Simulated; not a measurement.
Saddle point of C2H4Cl2, closed shell (C₂H₄Cl₂ (CC(Cl)Cl) → C₂H₃Cl (C=CCl) + HCl; bonds formed: Cl1–H8; bonds broken: Cl1–C2, C5–H8), PBE0-D4/def2-TZVP structure:

| atom | x (Å) | y (Å) | z (Å) |
| --- | --- | --- | --- |
| Cl1 | -1.6775 | -0.4836 | 1.5045 |
| C2 | -0.2968 | 0.0653 | -0.7068 |
| H3 | -0.8298 | -0.8068 | -1.0621 |
| Cl4 | -0.8895 | 1.5206 | -1.2611 |
| C5 | 0.8293 | -0.0230 | 0.1229 |
| H6 | 1.4248 | 0.8736 | 0.2528 |
| H7 | 1.3661 | -0.9673 | 0.0722 |
| H8 | 0.0734 | -0.1786 | 1.0775 |

Energies are electronic, without zero-point energy. Barriers and step energies count from the start structure reached by relaxing down the imaginary mode; all methods use the PBE0-D4 structures, on which another method's saddle can fall below an end. Program: an electronic-structure code. Basis: def2-TZVPP, with def2-QZVPP for the basis limit. Cores are frozen in the correlated methods. B3LYP uses VWN-RPA correlation. Extrapolation: Hartree–Fock as exp(−7.88 √X), correlation as X^−2.97.

```json
{"method": "SPW92", "barrier (kJ/mol)": "205.9", "step energy (kJ/mol)": "94.2"}
{"method": "PBE-D4", "barrier (kJ/mol)": "204.8", "step energy (kJ/mol)": "71.4"}
{"method": "BLYP-D4", "barrier (kJ/mol)": "195.5", "step energy (kJ/mol)": "53.2"}
{"method": "r2SCAN-D4", "barrier (kJ/mol)": "216.7", "step energy (kJ/mol)": "74.6"}
{"method": "B97M-V", "barrier (kJ/mol)": "?", "step energy (kJ/mol)": "69.0"}
{"method": "PBE0-D4", "barrier (kJ/mol)": "236.1", "step energy (kJ/mol)": "80.9"}
{"method": "B3LYP-D4", "barrier (kJ/mol)": "221.7", "step energy (kJ/mol)": "62.3"}
{"method": "r2SCAN0-D4", "barrier (kJ/mol)": "?", "step energy (kJ/mol)": "81.6"}
{"method": "BHLYP-D4", "barrier (kJ/mol)": "252.6", "step energy (kJ/mol)": "72.4"}
{"method": "CAM-B3LYP-D4", "barrier (kJ/mol)": "242.6", "step energy (kJ/mol)": "70.0"}
{"method": "wB97X-V", "barrier (kJ/mol)": "258.6", "step energy (kJ/mol)": "82.6"}
{"method": "wB97M-V", "barrier (kJ/mol)": "248.8", "step energy (kJ/mol)": "74.6"}
{"method": "B2PLYP", "barrier (kJ/mol)": "237.2", "step energy (kJ/mol)": "64.7"}
{"method": "PBE-QIDH", "barrier (kJ/mol)": "260.6", "step energy (kJ/mol)": "85.8"}
{"method": "RPA on PBE", "barrier (kJ/mol)": "?", "step energy (kJ/mol)": "67.0"}
{"method": "HF", "barrier (kJ/mol)": "274.7", "step energy (kJ/mol)": "60.9"}
{"method": "MP2", "barrier (kJ/mol)": "268.3", "step energy (kJ/mol)": "75.3"}
{"method": "CCSD", "barrier (kJ/mol)": "269.2", "step energy (kJ/mol)": "67.1"}
{"method": "CCSD(T)", "barrier (kJ/mol)": "258.3", "step energy (kJ/mol)": "66.8"}
```

**Question.** Fill in the withheld barriers. (To be estimated.)

**Answer.** The calculation gives: r2SCAN0-D4 240.8; RPA on PBE 247.3; B97M-V 223.3 kJ/mol. Each is the energy of the saddle less that of the start structure, by the same method.

For comparison, the barrier by CCSD(T) at an estimated basis limit (MP2 extrapolated from triple and quadruple zeta, plus CCSD(T) − MP2 in triple zeta) is 253.7 kJ/mol.

No T1 diagnostic of these runs exceeds 0.028. The T1 diagnostic is large here, which may signal multireference character or strong orbital relaxation, so CCSD(T) is less sure.

For scale, one of the runs: CCSD(T)/def2-TZVPP, 202 basis functions, launched by `dft run in.yaml --threads 4 --pin off --events-out ev --progress --plain --max-ram 9574MiB`. The run took 28 s on 4 CPU threads of a Oxide Virtual Turin-like (shared host), with 2.5 GiB of host memory at its peak.
